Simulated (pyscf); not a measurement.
`[OH][AsH][AsH2]` + `[H][H]` → `[OH][AsH2]` + `[AsH3]`, a four-centre exchange (singlet surface; As–As, H–H broken, As–H, As–H formed). Optimised with ωB97X-D3(BJ)/def2-SVP in PySCF. Energies in kcal/mol from the separated reactants.

Small-basis levels: PySCF, no dispersion term, spherical d functions. 

In single points HF/STO-3G puts the saddle at 127.9 kcal/mol and the reaction energy at +5.8 kcal/mol. Should these be trusted to within a few kcal/mol? Compare with ωB97M-D3(BJ)/def2-TZVP.

ωB97M-D3(BJ)/def2-TZVP gives ΔE‡ = 62.7 kcal/mol and ΔE = +2.1 kcal/mol. HF/STO-3G lies 65.3 kcal/mol over it in the barrier and 3.7 kcal/mol over it in the reaction energy, so on this step it does not hold to within 3.0 kcal/mol. ωB97M-D3(BJ)/def2-TZVP has limits of its own. The same reactants have a lower exit, to HO–AsH• + AsH₂• + H₂ (no saddle counted: cutting one bond costs +46.2 kcal/mol at ωB97M-D3(BJ), against +62.7 kcal/mol here). This is the saddle that the search found; another between the same sides may lie lower. In the def2 sets elements up to Kr have no core potential.
